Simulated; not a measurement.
Breaking the S1–H2 bond and 1 like it together in H2S (SMILES S) (multiplicity 1 held, fragments rigid). Energies count from the point at 1.343 Å.
Geometry at that point (charge 0, multiplicity 1):
```xyz
3

S      0.000     0.103     0.000
H     -0.967    -0.828     0.000
H      0.973    -0.821     0.000
```

Unrestricted levels (U-) break spin symmetry where that is lower. Full CI gives the lowest state of the spin. Levels need not reach the same state.

Correlated levels freeze the cores.

Run with an electronic-structure code (Gaussian orbitals).

Energies in kcal/mol.

```
R (Å)  U-HF/6-31G  U-MP2/6-31G  U-CCSD(T)/6-31G  FCI/6-31G
-----  ----------  -----------  ---------------  ---------
1.074        80.9         86.9             88.9       88.9
1.208        16.8         19.9             21.1       21.1
1.343         0.0          0.0              0.0        0.0
1.477         7.2          3.9              2.3        2.2
1.611        25.9         19.1             15.3       15.2
1.813        60.6         60.0             41.9       41.5
2.014        80.3         94.4             69.4       67.6
2.350        93.2        115.3            104.7      101.3
2.685        97.4        121.8            122.6      120.0
3.088        99.0        124.2            129.8      128.6
3.625        99.6        125.0            131.6      131.4
4.296        99.8        125.3            131.9      132.0
```

Doubts at one or more of the structures used: a spin-contaminated determinant (U-HF/6-31G, U-MP2/6-31G, U-CCSD(T)/6-31G); T1 above 0.05 (U-CCSD(T)/6-31G); the program's own flag: large difference (U-CCSD(T)/6-31G).

The program is a quantum-chemistry and plane-wave code.
